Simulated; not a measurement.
Input (CCSD(T)/aug-cc-pVDZ):

Input:
```yaml
crystal:
  periodic: [false, false, false]
  atoms:
    - {symbol: H, position_ang: [0.02052304, 0.05589807, 2.11750821]}
    - {symbol: N, position_ang: [0.01077974, 0.06690251, 1.11378704]}
    - {symbol: C, position_ang: [0.00317751, 1.25279840, 0.37969427]}
    - {symbol: C, position_ang: [0.00382693, -1.08826299, 0.34906554]}
    - {symbol: C, position_ang: [-0.00941279, 0.75716324, -0.93856272]}
    - {symbol: C, position_ang: [-0.00908496, -0.67184965, -0.96432736]}
    - {symbol: H, position_ang: [0.00842667, -2.07957621, 0.78181971]}
    - {symbol: H, position_ang: [-0.01825489, 1.38383848, -1.82374512]}
    - {symbol: H, position_ang: [-0.01719313, -1.32757185, -1.82731044]}
basis:
  gaussian:
    orbitals: aug-cc-pVDZ
total_charge: -1
magnetization: {spin_polarized: false}
correlation: {method: ccsd_t, electrons: outside_noble_gas}
```

Output:

```
WARN dft: RAYON_NUM_THREADS=4 ignored (pool sized by the plan → 4); use --threads N
Functional definition: HF
integrals: 0.45 GiB planned
1522 factors; integrals over basis functions are off by at most 6.8e-4 eV
mean field: 0.70 GiB planned
mean field evaluation 1: about -5661.9662 eV, gradient 3.0e1 eV
mean field evaluation 2: about -5661.9729 eV, gradient 3.0e1 eV
mean field evaluation 4: about -5664.9699 eV, gradient 5.3e0 eV
mean field evaluation 8: about -5665.0738 eV, gradient 1.7e-1 eV
mean field evaluation 16: about -5665.0600 eV, gradient 1.0e0 eV
mean field -5665.07411118 eV, -208.1876336608 hartree, gradient 1.5e-6 eV, S^2 0.000000; 0 other end points of the search recorded, 0 dependent functions left out
5 core orbitals not correlated
reference -5665.07411118 eV, -208.1876336608 hartree; 13, 13 occupied and 133, 133 virtual orbitals, 1522 factors
second order -20.07647578 eV of doubles, -0.00000000 eV of singles
coupled cluster: 1.01 GiB planned
cycle   1  -19.95103481 eV  change    1.3e-1 eV  update   1.2e-1
cycle   2  -20.53106468 eV  change   -5.8e-1 eV  update   3.7e-2
cycle   3  -20.67302025 eV  change   -1.4e-1 eV  update   2.1e-2
cycle   4  -20.66697458 eV  change    6.0e-3 eV  update   7.9e-3
cycle   5  -20.66265228 eV  change    4.3e-3 eV  update   5.2e-3
cycle   6  -20.66389940 eV  change   -1.2e-3 eV  update   2.4e-3
cycle   7  -20.66349374 eV  change    4.1e-4 eV  update   1.1e-3
cycle   8  -20.66288647 eV  change    6.1e-4 eV  update   5.4e-4
cycle   9  -20.66292998 eV  change   -4.4e-5 eV  update   2.5e-4
cycle  10  -20.66321177 eV  change   -2.8e-4 eV  update   1.2e-4
cycle  11  -20.66305466 eV  change    1.6e-4 eV  update   7.1e-5
cycle  12  -20.66308373 eV  change   -2.9e-5 eV  update   3.7e-5
cycle  13  -20.66307647 eV  change    7.3e-6 eV  update   1.7e-5
perturbative correction -1.00693200 eV, -0.0370040685 hartree
Total energy: -5686.74411965 eV, -208.9839917835 hartree
```
